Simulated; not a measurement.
The input, for the program:

```yaml
crystal:
  periodic: [false, false, false]
  atoms:
    - {symbol: Si, position_ang: [0.000000, 0.000000, 0.000000]}
    - {symbol: Al, position_ang: [0.000000, 0.000000, 6.558000]}
basis:
  gaussian: {orbitals: pcseg-2}
magnetization: {spin_polarized: true, initial_magnetization: 1}
hamiltonian: {xc: {name: PBE}}
correlation: {method: ccsd, electrons: outside_noble_gas}
```

```sh
$ dft run in.yaml --threads 1 --pin off --events-out ev --progress --plain --max-ram 2393MiB
```

Output:

```
436 factors; integrals over basis functions are off by at most 2.2e-4 eV
mean field evaluation 1: about -14456.3053 eV, gradient 1.2e1 eV
mean field evaluation 2: about -14456.3023 eV, gradient 1.2e1 eV
mean field evaluation 4: about -14433.3924 eV, gradient 2.3e1 eV
mean field evaluation 8: about -14461.1581 eV, gradient 2.4e0 eV
mean field evaluation 16: about -14461.8692 eV, gradient 8.9e-1 eV
mean field evaluation 32: about -14461.9195 eV, gradient 2.0e-4 eV
mean field evaluation 64: about -14459.5220 eV, gradient 7.0e0 eV
mean field evaluation 96: about -14461.8972 eV, gradient 9.5e-7 eV
mean field evaluation 128: about -14461.8978 eV, gradient 1.9e-1 eV
mean field evaluation 160: about -14461.8895 eV, gradient 2.9e-2 eV
mean field evaluation 192: about -14461.9194 eV, gradient 1.2e-2 eV
mean field evaluation 224: about -14461.9194 eV, gradient 1.7e-2 eV
mean field evaluation 256: about -14461.9042 eV, gradient 7.6e-2 eV
mean field evaluation 288: about -14461.8972 eV, gradient 2.8e-2 eV
mean field evaluation 320: about -14461.8858 eV, gradient 2.4e-1 eV
mean field evaluation 352: about -14436.4445 eV, gradient 1.8e1 eV
mean field -14461.91952988 eV, -531.4657400818 hartree, gradient 4.3e-6 eV, S^2 1.755083; 19 other end points of the search recorded, 0 dependent functions left out
10 core orbitals not correlated: weight in the atoms' cores, before any rotation towards them, 1.000 or more for the frozen orbitals, at most 0.000 for the correlated occupied ones
reference -14440.91389147 eV, -530.6937971084 hartree; 4, 3 occupied and 54, 55 virtual orbitals, 436 factors
second order -2.35774675 eV of doubles, -0.31931239 eV of singles
cycle   1  -3.11914659 eV  change   -4.5e-1 eV  update   8.4e-2
cycle   2  -3.34340461 eV  change   -2.2e-1 eV  update   5.1e-2
cycle   3  -3.44671416 eV  change   -1.0e-1 eV  update   2.0e-2
cycle   4  -3.45561352 eV  change   -8.9e-3 eV  update   8.7e-3
cycle   5  -3.45736656 eV  change   -1.8e-3 eV  update   2.5e-3
cycle   6  -3.45730502 eV  change    6.2e-5 eV  update   1.2e-3
cycle   7  -3.45680693 eV  change    5.0e-4 eV  update   4.9e-4
cycle   8  -3.45708207 eV  change   -2.8e-4 eV  update   2.3e-4
cycle   9  -3.45709289 eV  change   -1.1e-5 eV  update   1.4e-4
cycle  10  -3.45706036 eV  change    3.3e-5 eV  update   8.6e-5
cycle  11  -3.45706877 eV  change   -8.4e-6 eV  update   5.6e-5
cycle  12  -3.45706106 eV  change    7.7e-6 eV  update   3.1e-5
cycle  13  -3.45707400 eV  change   -1.3e-5 eV  update   1.2e-5
cycle  14  -3.45706935 eV  change    4.7e-6 eV  update   5.0e-6
Total energy: -14444.37096081 eV, -530.8208420636 hartree
```

Ran on 1 thread of AMD EPYC, shared host: 1.9 min wall, 0.17 GiB peak host memory.
